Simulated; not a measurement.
Input:

Input:
```yaml
crystal:
  periodic: [false, false, false]
  atoms:
    - {symbol: C, position_ang: [1.14502538, -0.38142530, 0.14741238]}
    - {symbol: C, position_ang: [0.03204805, 0.65710997, 0.11064372]}
    - {symbol: O, position_ang: [-1.23308689, -0.12617052, -0.21931843]}
    - {symbol: H, position_ang: [-1.79541147, 0.09447728, 0.52177410]}
    - {symbol: H, position_ang: [0.20752425, 1.23918759, -0.81929277]}
    - {symbol: H, position_ang: [2.11943237, 0.13014009, 0.16693320]}
    - {symbol: H, position_ang: [1.09945895, -1.00981192, 1.05044502]}
    - {symbol: H, position_ang: [1.17125044, -1.09873694, -0.71364874]}
basis:
  gaussian:
    orbitals: def2-TZVPD
hamiltonian:
  xc: {name: BHLYP}
total_charge: -1
output: {forces: true}
```

Problem. What final total energy does it print?

Solution. -154.32994 Eh (BHLYP/def2-TZVPD). The basis has 159 functions.

It need not be the lowest isomer of its formula. Whether it binds its extra electron was not tested at this geometry.
